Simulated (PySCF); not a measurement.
Basis-set dependence of population analyses: `FC=C1C=C1`

Compound: C4H3F.
Atom-mapped SMILES: `[F:1][CH:2]=[C:3]1[CH:4]=[CH:5]1` (hydrogens: H6 on C2; H7 on C4; H8 on C5)

PBE0 throughout (PySCF), one geometry, spherical d and f functions. Isolated species at its PBE0-D3(BJ)/def2-SVP geometry, gas phase. The first 7 of 8 kinds of atom are listed.

Mulliken charges (e):

```tsv
basis	functions	F1	C2	C3	C4	C5	H6	H7
STO-3G	28	-0.087	-0.042	-0.035	-0.077	-0.078	+0.074	+0.123
6-31G	51	-0.338	+0.012	-0.072	-0.103	-0.092	+0.159	+0.218
pcSseg-0	51	-0.369	+0.131	-0.276	-0.136	-0.140	+0.227	+0.284
6-31G*	76	-0.326	-0.007	+0.087	-0.156	-0.160	+0.153	+0.206
cc-pVDZ	85	-0.202	+0.024	+0.099	-0.001	-0.010	+0.017	+0.037
def2-SVP	85	-0.240	+0.054	+0.084	-0.027	-0.020	+0.025	+0.063
aug-cc-pVDZ	142	-0.509	+0.859	+0.111	+0.335	+0.425	-0.324	-0.451
6-311+G(2d,p)	153	-0.276	-0.214	+0.410	-0.083	-0.263	+0.128	+0.148
def2-TZVP	173	-0.207	-0.013	-0.061	-0.091	-0.088	+0.108	+0.177
cc-pVTZ	192	-0.196	+0.002	+0.050	-0.114	-0.114	+0.083	+0.146
IGLO-III	205	-0.258	+0.082	-0.026	-0.066	-0.068	+0.078	+0.130
```

IAO charges (e):

```
        basis  functions      F1      C2      C3      C4      C5      H6      H7
       STO-3G         28  -0.106  -0.072  -0.064  -0.099  -0.099  +0.122  +0.160
        6-31G         51  -0.272   0.000  -0.038  -0.109  -0.111  +0.152  +0.191
     pcSseg-0         51  -0.258  +0.013  -0.060  -0.103  -0.107  +0.147  +0.186
       6-31G*         76  -0.279  +0.022  -0.034  -0.106  -0.107  +0.141  +0.183
      cc-pVDZ         85  -0.280  +0.016  -0.033  -0.108  -0.106  +0.143  +0.185
     def2-SVP         85  -0.281  +0.022  -0.036  -0.102  -0.102  +0.139  +0.181
  aug-cc-pVDZ        142  -0.298  +0.011  -0.027  -0.111  -0.104  +0.151  +0.190
6-311+G(2d,p)        153  -0.299  +0.010  -0.027  -0.110  -0.103  +0.152  +0.190
    def2-TZVP        173  -0.297  +0.016  -0.029  -0.111  -0.105  +0.149  +0.190
      cc-pVTZ        192  -0.294  +0.016  -0.030  -0.111  -0.106  +0.149  +0.189
     IGLO-III        205  -0.298  +0.012  -0.028  -0.111  -0.105  +0.152  +0.191
```

Hirshfeld charges (e):

| basis | functions | F1 | C2 | C3 | C4 | C5 | H6 | H7 |
| --- | --- | --- | --- | --- | --- | --- | --- | --- |
| STO-3G | 28 | -0.049 | -0.029 | -0.062 | -0.008 | -0.008 | +0.020 | +0.069 |
| 6-31G | 51 | -0.124 | -0.036 | -0.047 | -0.011 | -0.013 | +0.047 | +0.093 |
| pcSseg-0 | 51 | -0.113 | -0.032 | -0.055 | -0.010 | -0.013 | +0.046 | +0.090 |
| 6-31G* | 76 | -0.115 | -0.041 | -0.050 | -0.010 | -0.012 | +0.045 | +0.092 |
| cc-pVDZ | 85 | -0.105 | -0.045 | -0.052 | -0.010 | -0.010 | +0.041 | +0.091 |
| def2-SVP | 85 | -0.112 | -0.041 | -0.049 | -0.009 | -0.011 | +0.042 | +0.091 |
| aug-cc-pVDZ | 142 | -0.121 | -0.040 | -0.051 | -0.013 | -0.013 | +0.044 | +0.097 |
| 6-311+G(2d,p) | 153 | -0.124 | -0.038 | -0.054 | -0.011 | -0.011 | +0.046 | +0.097 |
| def2-TZVP | 173 | -0.120 | -0.040 | -0.051 | -0.013 | -0.012 | +0.045 | +0.096 |
| cc-pVTZ | 192 | -0.116 | -0.042 | -0.050 | -0.013 | -0.012 | +0.044 | +0.095 |
| IGLO-III | 205 | -0.121 | -0.040 | -0.051 | -0.013 | -0.012 | +0.045 | +0.096 |

ESP-fitted charges (e):

```tsv
basis	functions	F1	C2	C3	C4	C5	H6	H7
STO-3G	28	-0.060	-0.127	+0.021	-0.033	-0.177	+0.087	+0.124
6-31G	51	-0.172	-0.193	+0.128	-0.051	-0.294	+0.164	+0.176
pcSseg-0	51	-0.173	-0.167	+0.089	-0.064	-0.316	+0.176	+0.193
6-31G*	76	-0.103	-0.300	+0.160	-0.095	-0.265	+0.180	+0.189
cc-pVDZ	85	-0.105	-0.294	+0.153	-0.081	-0.274	+0.180	+0.184
def2-SVP	85	-0.123	-0.258	+0.139	-0.074	-0.276	+0.172	+0.182
aug-cc-pVDZ	142	-0.130	-0.277	+0.165	-0.051	-0.328	+0.177	+0.181
6-311+G(2d,p)	153	-0.124	-0.315	+0.189	-0.068	-0.331	+0.194	+0.190
def2-TZVP	173	-0.117	-0.314	+0.184	-0.075	-0.315	+0.191	+0.190
cc-pVTZ	192	-0.112	-0.307	+0.173	-0.079	-0.303	+0.186	+0.189
IGLO-III	205	-0.121	-0.309	+0.180	-0.068	-0.314	+0.189	+0.186
```

Question: Which scheme is steadiest as the basis changes?

Answer: Largest range over the bases for any column: Hirshfeld 0.07 e, ESP-fitted 0.19 e, IAO 0.19 e, Mulliken 1.07 e. Hirshfeld charges move least and Mulliken charges most, counted in e. Without the minimal STO-3G basis the ranges are Hirshfeld 0.02, ESP-fitted 0.15, IAO 0.04, Mulliken 1.07 e.

Question: How much do the charges still move between the two largest bases, cc-pVTZ and IGLO-III?

Answer: At most, over all atoms: Mulliken 0.080 e, IAO 0.005 e, Hirshfeld 0.005 e, ESP-fitted 0.011 e.

Question: What do the same runs give for the total energy, the frontier levels and the dipole moment?

Answer: 
```json
{"basis": "STO-3G", "energy (Eh)": "-250.3189", "HOMO (eV)": "-3.05", "LUMO (eV)": "2.49", "μ (D)": "1.93"}
{"basis": "6-31G", "energy (Eh)": "-253.5758", "HOMO (eV)": "-5.71", "LUMO (eV)": "-0.45", "μ (D)": "3.27"}
{"basis": "pcSseg-0", "energy (Eh)": "-253.0584", "HOMO (eV)": "-6.01", "LUMO (eV)": "-0.78", "μ (D)": "3.14"}
{"basis": "6-31G*", "energy (Eh)": "-253.6417", "HOMO (eV)": "-5.52", "LUMO (eV)": "-0.29", "μ (D)": "2.98"}
{"basis": "cc-pVDZ", "energy (Eh)": "-253.6642", "HOMO (eV)": "-5.68", "LUMO (eV)": "-0.51", "μ (D)": "2.99"}
{"basis": "def2-SVP", "energy (Eh)": "-253.4635", "HOMO (eV)": "-5.80", "LUMO (eV)": "-0.63", "μ (D)": "3.04"}
{"basis": "aug-cc-pVDZ", "energy (Eh)": "-253.6817", "HOMO (eV)": "-5.91", "LUMO (eV)": "-0.88", "μ (D)": "3.20"}
{"basis": "6-311+G(2d,p)", "energy (Eh)": "-253.7254", "HOMO (eV)": "-5.93", "LUMO (eV)": "-0.88", "μ (D)": "3.24"}
{"basis": "def2-TZVP", "energy (Eh)": "-253.7508", "HOMO (eV)": "-5.88", "LUMO (eV)": "-0.78", "μ (D)": "3.15"}
{"basis": "cc-pVTZ", "energy (Eh)": "-253.7404", "HOMO (eV)": "-5.84", "LUMO (eV)": "-0.71", "μ (D)": "3.10"}
{"basis": "IGLO-III", "energy (Eh)": "-253.7532", "HOMO (eV)": "-5.91", "LUMO (eV)": "-0.87", "μ (D)": "3.19"}
```

The dipole is fixed by the density alone, so its range of 1.34 D shows that the density itself changes with the basis, not only its division among atoms.

Time and hardware: 11 timed runs behind this (inputs of 8 atoms) took 1.7 to 13 s of wall time each (median 4.3 s), on one thread of Arm Neoverse V1. Among them: PBE0/STO-3G NMR shielding, 1.7 s; PBE0/6-31G NMR shielding, 3 s; PBE0/def2-SVP NMR shielding, 4.1 s; PBE0/aug-cc-pVDZ NMR shielding, 8.1 s; PBE0/def2-TZVP NMR shielding, 11 s; PBE0/IGLO-III NMR shielding, 13 s. This isn't a like-for-like benchmark. The hosts were shared, so the times are rough.
